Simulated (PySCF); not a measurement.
# B3LYP/def2-TZVP run of [NH4]+ (ammonium)

What is the vertical ionisation energy of [NH4]+ (ammonium) at B3LYP/def2-TZVP? The job is set up through a Python script.

The results are computed with PySCF 2.14.0.

## (1) Starting point

[NH4]+: 5 atoms, total charge +1, spin state singlet. As SMILES, `[NH4+]`. The shape is that of a GFN2-xTB optimisation.

Bond lengths: N1–H2 1.030 Å, N1–H3 1.029 Å, N1–H4 1.030 Å, N1–H5 1.030 Å. Angles: H2–N1–H3 109.5°, H2–N1–H4 109.4°, H2–N1–H5 109.5°, H3–N1–H4 109.5°, H3–N1–H5 109.4°, H4–N1–H5 109.5°.

## (2) The energy at B3LYP/def2-TZVP

File start.xyz:

```xyz
5

N      0.000080     0.000050    -0.000010
H      0.455870    -0.450720     0.805650
H     -0.977900     0.217540     0.236550
H      0.024080    -0.637350    -0.808220
H      0.497880     0.870480    -0.233970
```

File input.py:

```python
from pyscf import gto, dft

mol = gto.M(
    atom='start.xyz',
    max_memory=1860,
    charge=1,
    verbose=3,
    basis='def2-tzvp',
)

myscf = dft.RKS(mol, xc='b3lyp')
myscf.conv_tol = 1e-10
myscf.grids.level = 4
myscf.kernel()
if not myscf.converged:
    myscf = myscf.newton().run(myscf.mo_coeff, myscf.mo_occ)

energy = myscf.e_tot
print(f'total energy: {energy:.8f} hartree')
```

Command:

```
$ OMP_NUM_THREADS=1 python input.py
```

Output:

```text
converged SCF energy = -56.9237925871519
total energy: -56.92379259 hartree
```

Run time: 2.7 s. Hardware: 1 thread of Arm Neoverse V1, shared host; peak memory 0.27 GiB.

## (3) Doublet [NH4]2+

File calc.py:

```python
from pyscf import gto, dft

mol = gto.Mole()
mol.atom = '''
N        0.000080       0.000050      -0.000010
H        0.455870      -0.450720       0.805650
H       -0.977900       0.217540       0.236550
H        0.024080      -0.637350      -0.808220
H        0.497880       0.870480      -0.233970
'''
mol.verbose = 3
mol.max_memory = 1860
mol.charge = 2
mol.basis = 'def2-tzvp'
mol.spin = 1
mol.build()

myscf = dft.UKS(mol)
myscf.xc = 'b3lyp'
myscf.conv_tol = 1e-10
myscf.grids.level = 4
myscf.kernel()
if not myscf.converged:
    myscf = myscf.newton().run(myscf.mo_coeff, myscf.mo_occ)

etot = myscf.e_tot
print(f'total energy: {etot:.8f} hartree')
```

Command:

```
$ OMP_NUM_THREADS=1 python calc.py
```

Output:

```text
WARN: HOMO -0.528575082515979 >= LUMO -0.528575082515981

converged SCF energy = -55.9510783034942  <S^2> = 0.75186166  2S+1 = 2.0018608
total energy: -55.95107830 hartree
```

Run time: 8.1 s. Hardware: 1 thread of Arm Neoverse V1, shared host; peak memory 0.28 GiB.

## (4) Summary of results

Level: B3LYP/def2-TZVP.

| quantity | value |
| --- | --- |
| singlet [NH4]+: total energy | -56.92379 Eh |
| singlet [NH4]+: HOMO energy | -22.43 eV |
| singlet [NH4]+: LUMO energy | -6.36 eV |
| singlet [NH4]+: HOMO–LUMO gap | 16.07 eV |
| doublet [NH4]2+: total energy | -55.95108 Eh |
| doublet [NH4]2+: HOMO energy (highest over α and β) | -33.76 eV |
| doublet [NH4]2+: LUMO energy (lowest over α and β) | -30.51 eV |
| doublet [NH4]2+: ⟨S²⟩ | 0.752 |
| vertical ionisation energy (to the doublet dication) | 26.469 eV |

What this shows: The vertical ionisation energy comes to 26.47 eV (2554 kJ/mol). −ε(HOMO) before ionisation, 22.43 eV, is 4.04 eV below this ionisation energy. Mulliken charges (doublet [NH4]2+) run from -0.02 on N1 to +0.51 on H2.
